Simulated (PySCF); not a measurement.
One of the candidates below gave these computed data.

All candidates are C4H11N.

* Dipole: 0.56 D [PBE0/pcSseg-1]
* Rotational structure: rotational constants A, B, C: 8.121, 3.651, 2.798 GHz [GFN2-xTB]
* NMR, other nuclei: isotropic shieldings of nuclei other than C and H, by class: 219 (1 N) ppm [GIAO PBE0/pcSseg-1]
* 13C NMR: chemical shifts (computed TMS as zero) by class: 56.4 (1 C), 47.0 (2 C), 16.4 (1 C) ppm [GIAO PBE0/pcSseg-1]
* 1H NMR: chemical shifts (computed TMS as zero) by class: 2.18 (6 H), 2.15 (2 H), 1.13 (3 H) ppm [GIAO PBE0/pcSseg-1]

Electronic properties: PySCF, gas phase, density fitting. Levels stand in brackets. Geometry: GFN2-xTB, one conformer, isolated molecule. Each NMR value is the plain mean over a class of atoms that symmetry, rotation or inversion makes alike.

Question: Which candidate is it?
A. `CCN(C)C`
B. `CCCNC`
C. `CCNCC`

Answer: A. It is `CCN(C)C`. Numbering: `[CH3:1][CH2:2][N:3]([CH3:4])[CH3:5]`. Its formula, C4H11N, gives 0 degrees of unsaturation, so no ring and no π bond. 4 carbons fall into 3 classes; from least to most shielded: sp3 carbon bound to nitrogen [C2] (56.4 ppm), N-methyl carbon [C4/C5] (47.0 ppm, 2 C, up to 6.3 ppm apart in this geometry), methyl carbon [C1] (16.4 ppm). Hydrogen classes from least to most shielded: 6 H on 2 N-methyl carbons, C4/C5 (2.18 ppm, a mean of values up to 1.4 ppm apart in this geometry), 2 H on an sp3 carbon bound to nitrogen, C2 (2.15 ppm, a mean of values up to 0.7 ppm apart in this geometry), 3 H on a methyl carbon, C1 (1.13 ppm). The other shieldings belong to: 219 ppm, tertiary amine nitrogen [N3]. The optimised geometry has point group C1 and is an asymmetric top.

The others, at the same levels:
- `CCCNC` fails: it has 4 carbon classes against 3; its computed 13C shifts are 60.5 (1 C), 40.4 (1 C), 28.8 (1 C), 14.2 (1 C) ppm, 1H shifts are 2.63 (3 H), 2.47 (2 H), 1.50 (2 H), 1.03 (3 H), -0.34 (1 H) ppm and rotational constant A is 18.752 GHz (against 8.121 GHz).
- `CCNCC` fails: it has 2 carbon classes against 3; its computed 13C shifts are 50.1 (2 C), 18.3 (2 C) ppm, 1H shifts are 2.77 (4 H), 1.21 (6 H), -0.53 (1 H) ppm and rotational constant A is 17.641 GHz (against 8.121 GHz).

Each candidate is one conformer, not necessarily the lowest. Dipoles, sizes and rotational constants follow the conformer. The torsions of the flexible species, by atom-mapped SMILES:
- `[CH3:1][CH2:2][N:3]([CH3:4])[CH3:5]`: C1–C2–N3–C4 -68°
- `[CH3:1][CH2:2][CH2:3][NH:4][CH3:5]`: C1–C2–C3–N4 174°, C2–C3–N4–C5 178°
- `[CH3:1][CH2:2][NH:3][CH2:4][CH3:5]`: C1–C2–N3–C4 178°, C2–N3–C4–C5 -178°

Timing: 4 timed runs behind this (inputs of 16 atoms) took 12 to 23 s of wall time each, on one thread (processor not recorded).
